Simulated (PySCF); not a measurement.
Identify the compound

Molecular formula: C$_{5}$H$_{6}$O. Simulated spectra:

¹H NMR (600 MHz, computed): δ 7.46 (t, J = 1.9 Hz, 1H), 7.33 (quint, J = 1.5 Hz, 1H), 6.56 (d, J = 2.2 Hz, 1H), 2.27 (d, J = 1.5 Hz, 3H).

¹³C{¹H} NMR (computed): δ 148.1 (CH), 144.0 (CH), 127.7 (C), 118.7 (CH), 12.2 (CH3).

Theory: NMR shieldings at PBE0/pcSseg-1/GIAO, structure optimised with GFN2-xTB, B3LYP/pcJ-1 coupling constants (without the spin–dipole term), in PySCF 2.14.0 with density-fitted response routines (non-relativistic, gas phase, single conformer, rapidly exchanging positions averaged).

Chemical shifts δ = σref − σ; ¹H (σ = 31.72 ppm) and ¹³C (σ = 186.93 ppm) vs TMS, all at this level.

**Question.** Deduce the structure.

**Answer.** 
- Rings plus π bonds: 3 (1 ring in the answer).
- 5 carbon signals for 5 carbons: no two carbons are equivalent.
- Carbon types of the structure: 1 × C, 3 × CH, 1 × CH3, which accounts for all hydrogens.
- δC 148.1, 144.0: aromatic CH next to the ring oxygen.
- δC 127.7: substituted aromatic carbon.
- δC 118.7: aromatic CH.
- δC 12.2: methyl carbon on an aromatic ring; a saturated carbon with 1 carbon neighbour and no heteroatom attached.
- δH 7.46, 7.33: hydrogen on an aromatic CH next to the ring oxygen; aromatic region.
- δH 6.56: hydrogen on an aromatic CH; it sits in the deshielding region of the aromatic ring current.
- δH 2.27: hydrogen on a methyl carbon on an aromatic ring; benzylic-type position, deshielded by the ring.

These data were computed for `c1c(C)coc1`.

The data come from this structure; uniqueness wasn't tested.

Multiplet labels drop couplings under 1 Hz and merge nearly equal ones. Unscaled 3J(H,H) at this level run about 10 % above measured values. Shifts are as computed. Against solution values, carbons near 30 ppm lie about +3 ppm off and those near 130 ppm about +5 ppm. Of 1211 compounds with measured shifts, 218 miss one by over three times the rms of a fit or turn the order of signals round; such compounds aren't used in these exercises.

Wall times with 12 atoms in the input: PBE0/pcSseg-1 NMR shielding, 14 s; B3LYP/pcJ-1 indirect spin-spin coupling, 27 s. They ran on one thread (processor not recorded). Each time covers all that its run computed.
